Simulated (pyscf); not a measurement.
Elementary routes open to SnH₃• (SMILES [SnH3]) + CH₄ (SMILES C) in the gas phase (doublet surface):
A. SnH₄ (SMILES [SnH4]) + CH₃• (SMILES [CH3]) (C–H broken; H–Sn formed)
B. H₃C–SnH₃ (SMILES [CH3][SnH3]) + H• (SMILES [H]) (C–H broken; C–Sn formed)

Optimised with ωB97X-D3(BJ)/def2-SVP in PySCF. MP2 and CC: frozen core, UHF for open shells. ΔMP2 is the change of the MP2 total energy from the triple- to the quadruple-zeta basis.

Rank the routes by free-energy barrier at 900 K, lowest first, for CCSD(T)/def2-TZVPP + ΔMP2(QZVPP) energies (ideal gas, 1 atm, RRHO with modes under 100 cm⁻¹ raised to 100, one conformer, R ln 2 for chiral ones without a mode under 150 cm⁻¹).

A (218.1 kJ/mol), B (314.6 kJ/mol)

Route A is the fastest of these, ahead of the next by 96.5 kJ/mol. The most stable products are those of A (ΔG = +111.9 kJ/mol), so kinetics and thermodynamics agree. At 298 K A is still the fastest. Only these routes are compared; each barrier is that of the saddle found, and lower ones may exist. The CCSD(T) − MP2 part came from the unnamed code, without density fitting, on the same reference. The frozen core leaves the outer d or s,p core shells of the metals and heavy elements correlated in the MP2 and CC values, and def2-TZVPP describes them poorly, which can shift differences by a few kcal/mol. Elements past Kr carry the def2 core potentials, without spin-orbit coupling.
